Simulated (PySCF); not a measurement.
**One shape, several levels: SOF2 (thionyl fluoride)**

We compute a comparison of 6 runs (r2SCAN/STO-3G, MP2/STO-3G, UMP2/STO-3G, BCCD(T)/STO-3G, CCSDT(Q)/STO-3G, CISD/STO-3G) of SOF2 (thionyl fluoride). 

The calculation is run with PySCF 2.14.0.

3 further runs of the same task are left out: 1 that didn't finish, 2 set aside as unsound or not needed.

## (1) Starting point

SOF2 has 4 atoms, charge 0, and is taken as a singlet. SMILES: `O=S(F)F`. One bond was lengthened or shortened from a relaxed shape.

Bond lengths: O1–S2 1.419 Å, S2–F3 1.906 Å, S2–F4 1.588 Å. Angles: O1–S2–F3 106.5°, O1–S2–F4 106.4°, F3–S2–F4 93.0°.

## (2) A single-point energy at r2SCAN/STO-3G (run 1)

File run.py:

```python
from pyscf import gto, dft

molecule = gto.M(
    atom='''
O    1.127045  -0.179511  -1.067026
S    0.043345  -0.672311  -0.294926
F   -1.124400   0.804200   0.000400
F    0.537945  -0.690711   1.213874
''',
    basis='sto-3g',
    spin=0,
    max_memory=1860,
    verbose=3,
)

calc0 = dft.RKS(molecule, xc='r2scan')
calc0.grids.level = 5
calc0.conv_tol = 1e-10
calc0.kernel()
if not calc0.converged:
    calc0 = calc0.newton().run(calc0.mo_coeff, calc0.mo_occ)

etot = calc0.e_tot
print('E(%s) = %.9f' % ('R2SCAN', etot))
```

On the command line:

```console
OMP_NUM_THREADS=1 python run.py
```

What it wrote:

```text
converged SCF energy = -664.465540477975
E(R2SCAN) = -664.465540478
```

It took 3.9 s on 1 thread of AMD EPYC 9R14 (Zen 4), shared host; peak memory 0.22 GiB.

## (3) A single-point energy at MP2/STO-3G (run 2)

File job.py:

```python
from pyscf import gto, mp

mol = gto.Mole()
mol.atom = '''
O      1.127045    -0.179511    -1.067026
S      0.043345    -0.672311    -0.294926
F     -1.124400     0.804200     0.000400
F      0.537945    -0.690711     1.213874
'''
mol.spin = 0
mol.basis = 'sto-3g'
mol.max_memory = 1860
mol.verbose = 3
mol.build()

mf = mol.RHF()
mf.conv_tol = 1e-10
mf.kernel()
if not mf.converged:
    mf = mf.newton().run(mf.mo_coeff, mf.mo_occ)

pt = mp.MP2(mf, frozen=8).run()
energy = pt.e_tot
print('E = %.10f Eh' % energy)
```

On the command line:

```console
OMP_NUM_THREADS=1 python job.py
```

What it wrote:

```text
converged SCF energy = -662.81725833722
E(RMP2) = -662.967232365572  E_corr = -0.149974028352478
E(SCS-RMP2) = -662.975877365656  E_corr = -0.158619028436758
E = -662.9672323656 Eh
```

It took 0.6 s on 1 thread of AMD EPYC 9R14 (Zen 4), shared host; peak memory 0.12 GiB.

Runs 3 to 4 aren't shown in full; the table further down has their settings and results.

## (4) A single-point energy at CCSDT(Q)/STO-3G (run 5)

File input.py:

```python
from pyscf import gto, scf, cc

mol = gto.Mole()
mol.atom = 'O 1.127045 -0.179511 -1.067026; S 0.043345 -0.672311 -0.294926; F -1.124400 0.804200 0.000400; F 0.537945 -0.690711 1.213874'
mol.basis = 'sto-3g'
mol.verbose = 3
mol.charge = 0
mol.spin = 0
mol.max_memory = 1860
mol.build()

hf = scf.RHF(mol)
hf.conv_tol = 1e-10
hf.kernel()
if not hf.converged:
    hf = hf.newton().run(hf.mo_coeff, hf.mo_occ)

mycc = cc.CCSDT(hf, frozen=8)
mycc.kernel()
e_bracket, e_q = mycc.ccsdt_q()
e_tot = mycc.e_tot + e_q
print('E = %.10f Eh' % e_tot)
```

On the command line:

```console
OMP_NUM_THREADS=1 python input.py
```

What it wrote:

```text
converged SCF energy = -662.81725833722
_make_eris_incore_RCCSDT

WARN: A large `blksize` is being used, which may cause large memory consumption
      for storing contraction intermediates. If memory is sufficient, consider using
      `pyscf.cc.rccsdt_highm.RCCSDT` instead.

RCCSDT converged
E(RCCSDT) = -663.0179783565736   E_corr = -0.2007200193541465
E_corr(same-spin) = -0.0278904286128806
E_corr(oppo-spin) = -0.172829590741266
_make_eris_incore_RCCSDT
E = -663.0187513956 Eh
```

Wall time 6 s (1 thread of AMD EPYC 9R14 (Zen 4), shared host); peak memory 0.11 GiB.

## (5) The energy at CISD/STO-3G (run 6)

File run.py:

```python
from pyscf import gto, scf, ci

system = gto.M(
    atom='''
O      1.127045    -0.179511    -1.067026
S      0.043345    -0.672311    -0.294926
F     -1.124400     0.804200     0.000400
F      0.537945    -0.690711     1.213874
''',
    basis='sto-3g',
    spin=0,
    max_memory=1860,
    verbose=4,
)

hf = scf.RHF(system)
hf.conv_tol = 1e-10
hf.kernel()
if not hf.converged:
    hf = hf.newton().run(hf.mo_coeff, hf.mo_occ)

cisd = ci.CISD(hf, frozen=8)
cisd.kernel()
etot = cisd.e_tot
print('Final energy', etot)
```

On the command line:

```console
OMP_NUM_THREADS=1 python run.py
```

What it wrote:

```text
PySCF version 2.14.0

[... 64 lines left out ...]
converged SCF energy = -662.81725833722
[... 1 line left out ...]
******** <class 'pyscf.ci.cisd.RCISD'> ********
CISD nocc = 13, nmo = 16
frozen orbitals 8
max_cycle = 50
direct = 0
conv_tol = 1e-09
max_cycle = 50
max_space = 12
lindep = 0
nroots = 1
Init t2, MP2 energy = -0.149974012205056
RCISD converged
E(RCISD) = -662.9892769500918  E_corr = -0.1720186128723566
Final energy -662.9892769500918
```

Run time: 0.56 s. Hardware: 1 thread of AMD EPYC 9R14 (Zen 4), shared host; peak memory 0.1 GiB.

## (6) The series

| run | level | integration grid | frozen core orbitals | energy (Eh) | dipole moment (D) of the reference | HOMO energy (eV) | LUMO energy (eV) | wall time |
| --- | --- | --- | --- | --- | --- | --- | --- | --- |
| 1 | r2SCAN/STO-3G | 5 | – | -664.465540 | 1.63 | -2.31 | 1.60 | 3.9 s |
| 2 | MP2/STO-3G | – | 8 | -662.967232 | 2.14 | -7.47 | 5.90 | 0.6 s |
| 3 | UMP2/STO-3G | – | 8 | -662.948661 | 1.19 | -8.08 | 7.94 | 0.74 s |
| 4 | BCCD(T)/STO-3G | – | 8 | -663.017176 | – | – | – | 1.1 s |
| 5 | CCSDT(Q)/STO-3G | – | 8 | -663.018751 | 2.14 | -7.47 | 5.90 | 6 s |
| 6 | CISD/STO-3G | – | 8 | -662.989277 | 2.14 | -7.47 | 5.90 | 0.56 s |

## (7) Outcome

| quantity | value |
| --- | --- |
| run 6: total energy | -662.98928 Eh |
| run 6: dipole moment (Hartree–Fock density) | 2.14 D |
| run 6: HOMO energy (Hartree–Fock orbitals) | -7.47 eV |
| run 6: LUMO energy (Hartree–Fock orbitals) | 5.90 eV |
| run 6: HOMO–LUMO gap (Hartree–Fock orbitals) | 13.37 eV |
| run 6: correlation energy (8 core orbitals frozen) | -172.0 mEh |

In words: In runs 1, 2, 3, 4, 5, 6 the basis is minimal, so the values are rough. Spin contamination of the reference: run 3 ⟨S²⟩ = 0.82. Where it is this large, the reference is a mixture of spin states, and values that rest on it are in doubt. All runs together took 13 s, the longest 6 s.
